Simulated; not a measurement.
A nudged elastic band was laid between two geometries of C2H8Si (11 atoms, charge 0, multiplicity 1).

All numbers below come from RKS B3LYP-D4/def2-SVP.

* movable images: 5
* climbing image: yes
* spring: 5.0 eV/Å²
* optimiser: quadratic models (default)
* start path: through a guess of the saddle point
* force threshold: 0.05 eV/Å
* iteration limit: 60
* end points: relaxed

First end point:

```xyz
11
Properties=species:S:1:pos:R:3
C -0.836 1.077 -0.429
C -0.541 -0.411 -0.195
Si 1.168 -0.758 0.542
H -1.839 1.230 -0.859
H -0.108 1.529 -1.124
H -0.790 1.652 0.510
H -0.621 -0.974 -1.142
H -1.296 -0.852 0.481
H 1.315 -0.080 1.865
H 2.241 -0.246 -0.364
H 1.372 -2.225 0.736
```

Last end point:

```xyz
11
Properties=species:S:1:pos:R:3
C -0.819 1.077 -0.464
C -0.471 -0.411 -0.325
Si 1.107 -0.757 0.662
H -0.973 1.551 0.520
H -1.743 1.225 -1.047
H -0.017 1.636 -0.974
H -0.353 -0.874 -1.321
H -1.299 -0.957 0.162
H 0.987 -0.212 2.049
H 2.285 -0.110 0.009
H 1.361 -2.226 0.750
```

(1) What changes between the two ends?

(2) What energy profile does the band end with?

(3) What is the geometry of the highest image?

(4) What are the harmonic wavenumbers there?

Results:

(1) No bond is made or broken. The dihedral H5–C1–C2–Si3 goes from 60 to 180°. The two ends are copies of one structure, up to a mirror image or an exchange of like atoms.

(2) The forces met the threshold. The highest image is number 3 of 0 to 6, 2.7 kcal/mol above the ends, which have the same energy within 2 meV. A vibrational analysis at the climbing image gives one clearly imaginary mode, 231i cm⁻¹: a first-order saddle point.

```
image  path coordinate (Å)  energy (kcal/mol)  dihedral H5–C1–C2–Si3 (°)
    0                 0.00                0.0                         60
    1                 0.57                0.6                         79
    2                 1.13                2.0                        100
    3                 1.70                2.7                        120
    4                 2.27                2.0                        141
    5                 2.84                0.6                        161
    6                 3.40                0.0                        180
```

(3) 
```xyz
11
Properties=species:S:1:pos:R:3
C -0.820 1.085 -0.458
C -0.485 -0.417 -0.300
Si 1.119 -0.765 0.640
H -1.787 1.335 0.006
H -0.884 1.377 -1.517
H -0.069 1.748 0.005
H -0.405 -0.909 -1.284
H -1.298 -0.950 0.223
H 1.050 -0.184 2.016
H 2.280 -0.142 -0.065
H 1.363 -2.235 0.754
```

(4) 231i, 162, 232, 483, 597, 709, 794, 939, 953, 959, 993, 1001, 1052, 1215, 1229, 1402, 1441, 1476, 1476, 2208, 2209, 2212, 3027, 3037, 3077, 3095, 3120 cm⁻¹.

Run time: 90 s on 1 thread of AMD EPYC 7R43 64-Core Processor (Zen 3), on a shared host, peak memory 0.18 GiB.
